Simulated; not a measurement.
Pulling on the Si1–O2 bond in SiO (multiplicity 1 held). Energies count from the point at 1.513 Å.


Restricted levels (R-, RO-) in cc, def2 and unpolarised 6-31G sets keep to the state of the molecule at rest. U- levels take the lowest unrestricted solution at each point, which mixes spins at long bonds. Curves can end on different states.

Frozen-core correlation.

The values were computed with an electronic-structure code (Gaussian basis) for Hartree–Fock, density functionals and correlated methods.

**Question.** One of these levels gives 177.74 kcal/mol for the energy at R = 6.053 Å. Which?
A. U-HF/cc-pV(D+d)Z
B. R-MP2/cc-pV(D+d)Z
C. U-MP2/cc-pV(D+d)Z

**Answer.** C, U-MP2/cc-pV(D+d)Z. The others give 99.09 (U-HF/cc-pV(D+d)Z), 279.89 (R-MP2/cc-pV(D+d)Z)

Doubts at one or more of the structures used: a spin-contaminated determinant (U-HF/cc-pV(D+d)Z, U-MP2/cc-pV(D+d)Z); a restricted determinant that unrestricted orbitals would lower (R-MP2/cc-pV(D+d)Z).

The program is a quantum-chemistry and plane-wave code.
